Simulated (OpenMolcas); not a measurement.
**RI-MP2/3-21G (RICD fitting) run of [HO2]− (hydroperoxide(1-))**

Aim: a single-point energy of [HO2]− (hydroperoxide(1-)). 

The calculation is run with OpenMolcas 26.06.

## (1) The system as given

[HO2]− has 3 atoms, charge -1, and is taken as a singlet. SMILES: `[O-]O`. Geometry: relaxed at GFN2-xTB.

Bond lengths: O1–O2 1.458 Å, O2–H3 0.963 Å. Angles: O1–O2–H3 100.3°.

## (2) The energy at RI-MP2/3-21G (RICD fitting)

Contents of job.input:

```
>>> EXPORT MOLCAS_PRINT=2

&gateway
 baslib = $CurrDir
 coord
 3
 bohr
 O     -0.67092836     1.91482169    -0.15251980
 O     -0.46194355    -0.82509222    -0.34187035
 H      1.13287191    -1.08974836     0.49439015
 basis = 3-21G
 group = NoSym
 ricd

&seward

&scf
 charge = -1
 prorbitals = 0

&mbpt2
 frozen = 2
```

The basis set 3-21G is read from a file made from the Basis Set Exchange's data (not shown).

Started as:

```bash
$ export MOLCAS_MEM=1860
$ pymolcas job.input > job.log
```

Output:

```text
--- Start Module: gateway ---

                                              &GATEWAY

                       available to each process: 1.9 GB of memory, 1 thread

 Basis Set     1 Label: O.3-21G
 Basis set is read from library:.
 basistype.tbl is not found

 Basis Set     2 Label: H.3-21G
 Basis set is read from library:.
 basistype.tbl is not found

++    Symmetry information:
      ---------------------

                    Character Table for C1

                             E
                    a        1  x, y, xy, Rz, z, xz, Ry, yz, Rx, I
--

++    Basis set information:
      ----------------------

      Basis set label: O.3-21G.........

      Electronic valence basis set:
      ------------------
      Associated Effective Charge   8.000000 au
      Associated Actual Charge      8.000000 au
      Nuclear Model: Point charge

      Shell  nPrim  nBasis  Cartesian Spherical Contaminant
         s       6       3        X
         p       3       2        X

      Basis set label: H.3-21G.........

      Electronic valence basis set:
      ------------------
      Associated Effective Charge   1.000000 au
      Associated Actual Charge      1.000000 au
      Nuclear Model: Point charge

      Shell  nPrim  nBasis  Cartesian Spherical Contaminant
         s       3       2        X
--

++    Molecular structure info:
      -------------------------

                    ************************************************
                    **** Cartesian Coordinates / bohr, angstrom ****
                    ************************************************

     Center  Label                x              y              z                     x              y              z
        1      O1              -0.670928       1.914822      -0.152520             -0.355040       1.013280      -0.080710
        2      O2              -0.461944      -0.825092      -0.341870             -0.244450      -0.436620      -0.180910
        3      H3               1.132872      -1.089748       0.494390              0.599490      -0.576670       0.261620

                    ***************************************
                    *    InterNuclear Distances / bohr    *
                    ***************************************

               1 O1            2 O2            3 H3
    1 O1       0.000000
    2 O2       2.754389        0.000000
    3 H3       3.563654        1.820113        0.000000

                    *******************************************
                    *    InterNuclear Distances / angstrom    *
                    *******************************************

               1 O1            2 O2            3 H3
    1 O1       0.000000
    2 O2       1.457560        0.000000
    3 H3       1.885804        0.963162        0.000000

                    **************************************
                    *    Valence Bond Angles / degree    *
                    **************************************
                          Atom centers                 Phi
                      1 O1       2 O2       3 H3       100.34
--

            Nuclear Potential Energy             29.87586536 au

--- Stop Module: gateway /rc=_RC_ALL_IS_WELL_ ---

--- Start Module: seward ---

                                              &SEWARD

                       available to each process: 1.9 GB of memory, 1 thread

               SEWARD will generate:
                  Multipole Moment integrals up to order  2
                  Kinetic Energy integrals
                  Nuclear Attraction integrals (point charge)
                  One-Electron Hamiltonian integrals
                  Velocity integrals
                  Orbital angular momentum around ( -0.5145   0.4949  -0.2245 )
                  Velocity quadrupole around ( -0.5145   0.4949  -0.2245 )
                  RI decomposed two-electron repulsion integrals stored Cholesky style
                   - acCD auxiliary basis
                   - CD Threshold:   1.00E-04

                   Integrals are discarded if absolute value <: 1.00E-14
                   Integral cutoff threshold is set to       <: 1.00E-16

            Nuclear Potential Energy             29.87586536 au

      Basis set specifications :
      Symmetry species         a
      Basis functions           20

--- Stop Module: seward /rc=_RC_ALL_IS_WELL_ ---

--- Start Module: scf ---

                                                &SCF

                       available to each process: 1.9 GB of memory, 1 thread

++    Input section:
      --------------

      Header of the integral files:

      Cartesian coordinates in angstrom:
      -----------------------------------------------------
      No.  Label        X            Y            Z
      -----------------------------------------------------
       1   O1        -0.35504000   1.01328000  -0.08071000
       2   O2        -0.24445000  -0.43662000  -0.18091000
       3   H3         0.59949000  -0.57667000   0.26162000
      -----------------------------------------------------
      Nuclear repulsion energy =   29.87586536
--

++    Orbital specifications:
      -----------------------

      Symmetry species               1
                                     a
      Frozen orbitals                0
      Aufbau                         9
      Start temperature = 0.500
      End temperature   = 0.010
      Temperature Factor= 0.460
      Deleted orbitals               0
      Total number of orbitals      20
      Number of basis functions     20
--

      Molecular charge                          -1.000

++    Optimization specifications:
      ----------------------------

      SCF Algorithm: LK-RI/DF
      LK screening threshold:                     4.50E-02
      Local-Exchange (LK) algorithm.
       - the density matrix is decomposed
      The actual AO density is used
      Number of density matrices in core                 5
      Maximum number of NDDO SCF iterations            400
      Maximum number of HF SCF iterations              400
      Threshold for SCF energy change             1.00E-09
      Threshold for density matrix                1.00E-04
      Threshold for Fock matrix                   1.50E-04
      Threshold for linear dependence             1.00E-09
      Threshold at which DIIS is turned on        1.50E-01
      Maximum depth in the DIIS procedure                5
      Maximum depth in the BFGS Hessian update          30
      Threshold at which QNR/C2DIIS is turned on  7.50E-02
      Threshold for Norm(delta) (QNR/C2DIIS)      1.00E-03
      All orbitals punched on: SCFORB
--

      Input vectors read from INPORB
      Orbital file label: *Guess orbitals

++ Convergence information
                                   SCF        iterations: Energy and convergence statistics

Iter     Tot. SCF        One-elec.       Two-elec.     Energy      Max Dij or  Max Fij      DNorm      TNorm      AccCon     Time
         Energy          Energy          Energy        Change      Delta Norm                                                in Sec.
   1  -147.198796264  -273.010340726    95.935679099   0.00E+00    9.92E-02*   4.56E-01*    5.76E+00   5.12E+01   None         0.
   2  -148.157909933  -270.226381996    92.192606699  -9.59E-01*   8.30E-02*   7.65E-02*    6.08E+00   5.03E+01   EDIIS        0.
   3  -148.895920673  -273.408135954    94.636349917  -7.38E-01*   8.20E-02*   7.36E-02*    5.40E+00   5.09E+01   EDIIS        0.
   4  -149.250107504  -272.739589451    93.613616583  -3.54E-01*   1.85E-01*   1.15E-01*    5.41E+00   5.07E+01   EDIIS        0.
   5  -149.278681602  -273.260503143    94.105956177  -2.86E-02*   4.60E-02*   8.93E-02*    5.43E+00   5.08E+01   EDIIS        0.
   6  -149.283677744  -272.910301087    93.750757979  -5.00E-03*   4.82E-02*   4.35E-02*    5.43E+00   5.07E+01   EDIIS        0.

       Fermi aufbau procedure completed!
      nOcc=    9

   7  -149.286074372  -273.091154813    93.929215076  -2.40E-03*   8.34E-03*   1.54E-02*    5.43E+00   5.08E+01   c2DIIS       0.
   8  -149.286699976  -273.029843979    93.867278639  -6.26E-04*   2.71E-03*   1.43E-03*    5.43E+00   5.08E+01   QNRc2DIIS    0.
   9  -149.286723459  -273.025659831    93.863071008  -2.35E-05*   2.50E-03*   8.02E-04*    5.43E+00   5.08E+01   QNRc2DIIS    0.
  10  -149.286729698  -273.024518171    93.861923108  -6.24E-06*   2.12E-04    2.19E-04*    5.43E+00   5.08E+01   QNRc2DIIS    0.
  11  -149.286729908  -273.023653577    93.861058306  -2.09E-07*   2.46E-04    6.71E-05     5.43E+00   5.08E+01   QNRc2DIIS    0.
  12  -149.286729952  -273.023646378    93.861051063  -4.40E-08*   5.82E-05    1.13E-05     5.43E+00   5.08E+01   QNRc2DIIS    0.
  13  -149.286729954  -273.023582849    93.860987531  -2.33E-09*   5.62E-06    5.41E-06     5.43E+00   5.08E+01   QNRc2DIIS    0.
  14  -149.286729954  -273.023659094    93.861063776  -9.29E-11    2.52E-06    1.72E-06     5.43E+00   5.08E+01   QNRc2DIIS    0.

       Convergence after  14 Iterations
--

 *****************************************************************************************************************************
 *                                             SCF/KS-DFT Program, Final results                                             *
 *                                                       Final Results                                                       *
 *****************************************************************************************************************************

::    Total SCF energy                               -149.2867299541
      One-electron energy                            -273.0236590937
      Two-electron energy                              93.8610637758
      Nuclear repulsion energy                         29.8758653638
      Kinetic energy (interpolated)                   149.3799276674
      Virial theorem                                    0.9993761028
      Total spin, S(S+1)                                0.0000000000
      Total spin, S                                     0.0000000000
      Max non-diagonal density matrix element           0.0000033419
      Max non-diagonal Fock matrix element              0.0000003363

      No orbitals printed

++    Molecular charges:
      ------------------

      Mulliken charges per centre
      ---------------------------

                O1      O2      H3
      Total    8.6451  8.6231  0.7318

      N-E     -0.6451 -0.6231  0.2682

      Total electronic charge=   18.000000

      Total            charge=   -1.000000
--

++    Molecular properties:
      ---------------------

      Charge (e):
                      =   -1.0000
      Dipole Moment (debye):
      Origin of the operator (angstrom)=   -0.2723    0.2619   -0.1188
                   X=  1.5225E+00               Y= -1.4456E+00               Z=  6.6651E-01           Total=  2.2027E+00
      Center of Charge (angstrom)
                     X=   -0.58925148               Y=    0.56287173               Z=   -0.25758757
      Quadrupole Moment (debye*angstrom):
      Origin of the operator (angstrom)=   -0.2723    0.2619   -0.1188
                  XX= -1.1145E+01              XY= -8.8159E-01              XZ=  6.3610E-01              YY= -1.5019E+01
                  YZ= -7.5721E-01              ZZ= -1.2235E+01
      In traceless form (debye*angstrom)
                  XX=  2.4822E+00              XY= -1.3224E+00              XZ=  9.5414E-01              YY= -3.3294E+00
                  YZ= -1.1358E+00              ZZ=  8.4713E-01
--

--- Stop Module: scf /rc=_RC_ALL_IS_WELL_ ---

--- Start Module: mbpt2 ---

                                               &MBPT2

                       available to each process: 1.9 GB of memory, 1 thread

WARNING!
Default frozen orbitals as non valence orbitals is overwritten by user input.
Default values:   2

      Cartesian coordinates in angstrom:
      -----------------------------------------------------
      No.  Label        X            Y            Z
      -----------------------------------------------------
       1   O1        -0.35504000   1.01328000  -0.08071000
       2   O2        -0.24445000  -0.43662000  -0.18091000
       3   H3         0.59949000  -0.57667000   0.26162000
      -----------------------------------------------------
      Nuclear repulsion energy =   29.87586536

      Contents of RUNFILE file:
      -------------------------

      Symmetry species                           1
                                                 a
      Number of basis functions                 20
      Frozen occupied orbitals                   2
      Active occupied orbitals                   7
      Active external orbitals                  11
      Deleted external orbitals                  0

      Reference numbers of frozen occupied orbitals according to the original input sequence
      symmetry species 1                        1  2

      Energies of the active occupied orbitals

      symmetry species 1                    -1.039865     -0.727712     -0.308980     -0.214497     -0.171937
                                            -0.040115     -0.014612

      Energies of the active external orbitals

      symmetry species 1                     0.557833      0.733737      1.554040      2.072451      2.124806
                                             2.209203      2.263846      2.329608      2.437661      3.148662
                                             3.675391

      ********************************************************************************************************
      *                                               Results                                                *
      ********************************************************************************************************

       SCF energy                           =     -149.2867299541 a.u.
       Second-order correlation energy      =       -0.2193821263 a.u.
       ( Opposite-Spin contribution         =       -0.1666295177 )

       Total energy                         =     -149.5061120804 a.u.

       Reference weight ( Cref**2 )         =        0.94470

::    Total MBPT2 energy                             -149.5061120804

       Zeroth-order energy (E0)             =      -55.4256661783 a.u.

       Shanks-type energy S1(E)             =     -149.5066260451 a.u.

--- Stop Module: mbpt2 /rc=_RC_ALL_IS_WELL_ ---

.##################.
.# Happy landing! #.
.##################.

    Timing: Wall=1.44 User=1.16 System=0.27
```

Wall time 1.7 s (1 thread of Arm Neoverse V1, shared host); peak memory 0.14 GiB.

## (3) Results

At RI-MP2/3-21G (RICD fitting), 2 core orbitals frozen:

| quantity | value |
| --- | --- |
| total energy | -149.50611 Eh |
| HOMO energy (Hartree–Fock orbitals) | -0.40 eV |
| LUMO energy (Hartree–Fock orbitals) | 15.18 eV |
| HOMO–LUMO gap (Hartree–Fock orbitals) | 15.58 eV |
| correlation energy (2 core orbitals frozen) | -219.4 mEh |

Mulliken charges of the mean-field density run from -0.65 on O1 to +0.27 on H3.
